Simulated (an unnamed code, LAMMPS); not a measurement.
## Ladder of methods for the bulk modulus B0 of corundum (α-Al2O3)

Reference value: 254 GPa (measured, 298 K, copied from a table, unchecked, no zero-point or thermal correction, with K' = 4.34, sources range from 239 to 254; as tabulated in BurnMan's mineral tables).

Question: Put these levels in order of the bulk modulus B0 that they give for corundum (α-Al2O3), smallest first: PBEsol (unnamed code), ionic model grimes1999 (shell model, LAMMPS), ionic model pedone2006 (rigid ions, LAMMPS), r²SCAN (unnamed code).

Answer: PBEsol (242 GPa), r²SCAN (256 GPa), ionic model pedone2006 (274 GPa), ionic model grimes1999 (382 GPa)

Unless a cell is named, each level is at its own relaxed cell (ionic model grimes1999 8.51, ionic model pedone2006 8.34, PBEsol 8.56, r²SCAN 8.49 Å³/atom).

Differences against the reference: ionic model grimes1999 +50 %, ionic model pedone2006 +7.9 %, PBEsol -4.7 %, r²SCAN +0.8 %.

The measured value isn't corrected to a static lattice, so vibrations enter the comparison. A static lattice is as a rule stiffer than a warm one, by over a tenth in soft solids.  Each level is taken at its own relaxed cell. Cutoffs differ between the levels. The unnamed code's density-functional and Hartree–Fock values are scalar-relativistic unless marked +SOC, with PAW data made under PBE.

Empirical potentials (ionic model grimes1999, ionic model pedone2006) are fitted to chosen data, which need not cover the solid at hand: agreement can be built in, and what lay outside the fit can be far off.

Differences are worked out from the printed values.
